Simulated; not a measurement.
The gradient vanishes at this geometry of [hydrogen cyanide]+ (point group Cs).

```xyz
3

C     -0.0378     0.0000    -0.0645
N      1.1740     0.0447     0.0412
H     -1.1362    -0.0447     0.0234
```
Charge +1, spin multiplicity 2.

Q: Minimum or saddle, according to PBE/def2-TZVP, unrestricted?

A: Minimum. Vibrational wavenumbers (cm⁻¹): 437, 1740, 3097. No other multiplicity that converged ends lower. At this point <S²> = 0.75.
